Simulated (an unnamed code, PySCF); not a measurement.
Molecule: sum formula H8Si3NO, charge 0, multiplicity 2. It need not be the lowest isomer of its formula. SMILES: [SiH3][N][SiH2]O[SiH3]
Coordinates optimised at B3LYP-D3(BJ)/def2-TZVP (unnamed code):
```
O
Si 1 1.6367
Si 1 1.6396 2 145.97
N 2 1.7068 1 116.45 3 -30.11
Si 4 1.7193 2 142.34 1 5.67
H 2 1.4785 1 107.35 3 -149.68
H 3 1.4786 1 108.87 2 -136.79
H 3 1.4795 7 109.64 1 119.99
H 5 1.4804 4 110.13 2 -148.45
H 2 1.4814 6 111.69 1 119.41
H 3 1.4827 7 109.46 8 119.64
H 5 1.4850 9 108.94 4 -125.84
H 5 1.4867 9 109.58 12 -118.96
```
Charge 0, spin multiplicity 2.


Property: enthalpy of formation at 298 K (from the atomisation energy, B3LYP-D3(BJ)/def2-TZVP harmonic zero-point and thermal terms from PySCF, and the atoms' enthalpies of formation in the G2/97 table, which holds older values for B and Si; no spin-orbit terms, and no core term in the frozen-core levels), in kJ/mol. Cores are frozen in the correlated levels unless marked. UHF or UKS for open shells. Spin-orbit coupling is left out. No relativistic terms. The coupled-cluster limit lacks core correlation, which all-electron functionals hold. CBS marks a two-point X^-3 extrapolation of the correlation energy; Hartree-Fock from the larger set.

| level | program | enthalpy of formation at 298 K (kJ/mol) |
|---|---|---|
| HF/cc-pV(Q+d)Z | unnamed code | 821.0 |

Question: Predict the CCSD(T)/CBS(cc-pV(T+d)Z,cc-pV(Q+d)Z) result (unnamed code).

Answer: -252.1 kJ/mol, so HF/cc-pV(Q+d)Z differs from it by 1073.1 kJ/mol.
